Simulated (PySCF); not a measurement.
# Frontier orbitals and the lowest excitations

Compound: 1-chloro-2-methylpropene, C₄H₇Cl.
Cartesian coordinates in Å at the GFN2-xTB level; atoms count from 1:
```
atom  x, y, z in Å
C1     1.4149   -0.1860    0.1760
C2    -0.0691   -0.1605   -0.0349
C3    -0.7132    1.1858    0.0632
C4    -0.7268   -1.2824   -0.2900
Cl5   -2.4328   -1.3675   -0.5473
H6     1.8111   -1.1937    0.0892
H7     1.6566    0.2031    1.1642
H8     1.9055    0.4497   -0.5597
H9    -1.7845    1.1231   -0.1019
H10   -0.2806    1.8595   -0.6757
H11   -0.5325    1.6142    1.0485
H12   -0.2473   -2.2460   -0.3576
```

Computed with PySCF, TDDFT CAM-B3LYP/def2-SVPD, vertical, gas phase, core orbitals frozen in the response.

Kohn–Sham orbitals with the atoms that hold most of them (Löwdin shares over 4%, at most four atoms; ? is withheld):

```tsv
orbital	ε (eV)	atoms
HOMO-3	-11.54	C2 23%, C1 22%, C3 19%, Cl5 13%
HOMO-2	-11.52	Cl5 61%, C4 21%, C2 7%
HOMO-1	-10.13	?
HOMO	-8.24	?
LUMO	?	C1 24%, C3 13%, H8 8%, H7 8%
LUMO+1	1.36	C4 30%, C2 29%, Cl5 10%, H12 6%
LUMO+2	1.69	Cl5 60%, C4 11%, C3 7%, H9 5%
```

(1) Which atoms hold the HOMO, and with what shares?

(2) Which atoms hold the HOMO-1, and with what shares?

(3) What is the LUMO energy, and the HOMO–LUMO gap?

## Answers

(1) C4 (bonded to C, Cl and H) 28%; Cl5 (bonded to C) 28%; C2 (bonded to 3 C) 26%; C1 (bonded to C and 3 H) 5%. By element: carbon 60% or more, chlorine 28%.

(2) Cl5 (bonded to C) 76%; C4 (bonded to C, Cl and H) 11%.

(3) ε(LUMO) = 1.26 eV; the gap is 9.50 eV (0.3490 hartree).

**Question.** The HOMO–LUMO gap is 9.50 eV. Where does the response calculation put the lowest singlet, and from which orbitals?

**Answer.** S1 is at 6.58 eV (f = 0.0001), 2.92 eV below the gap, made of HOMO→LUMO (56%), HOMO→LUMO+2 (27%). 

**Question.** Give energy, strength and leading configuration of S3 and S5, and follow the Löwdin shares of the leading atoms from the occupied to the empty orbital.

**Answer.** 
- S3 (6.82 eV, f 0.408), HOMO→LUMO+1 (96%): C4 28% → 30%, Cl5 28% → 10%, C2 26% → 29%
- S5 (7.76 eV, f 0.0002), HOMO-1→LUMO+1 (95%): Cl5 76% → 10%, C4 11% → 30%, C2 at most 4% → 29%

Löwdin shares depend on the basis, the more so with diffuse functions.

On one thread of an Arm Neoverse V1 (shared host), this took 18 s of wall time.
